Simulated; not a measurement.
With plane-wave PAW PBE, BeI2 in the orthorhombic phase (Ibam; Be on 4a, I on 8j) relaxes to a = 7.014 Å, b = 12.655 Å, c = 6.128 Å. Be has 4 nearest neighbours from 2.43 Å (tetrahedral); I has 2 nearest neighbours from 2.43 Å (bent). Its formation energy from the elements is -0.58 eV/atom, with no fitted shifts.

The Kohn–Sham gap is 4.20 eV (indirect). Electrons at the band edge weigh 0.67, 1.0, 1.3 mₑ (principal values). The hole mass is 1.3, 3.8, 29 mₑ (principal values).

The bulk modulus is 0.8 GPa.

Measured, for comparison: ΔH_f (eV/atom) -0.65 [room temperature; 298 K; as given in McBride, Gordon, Reno, NASA TM-4513 (1993)] against -0.58. The calculation is for a static lattice.

The workflow started from a Materials Project entry (that database holds measured and hypothetical structures alike); the Crystallography Open Database files this formula in space group No. 72, but the cells were not matched. Its standing as an ambient phase is unchecked. The cell was relaxed with PBE under the symmetry of its start; its stability against distortions is not shown here. The volume lies over 15 % above that of the usual cell of this phase: another minimum, or an error of the functional. A crystal of weakly bound chains computed without a dispersion correction: the cell and the soft elastic constants depend strongly on that. The references are the lowest solids computed at this level, not always the standard phases. Scalar-relativistic: spin–orbit coupling is off unless named, which matters more the heavier the elements.

Potentials: the later of the program's two PAW sets.
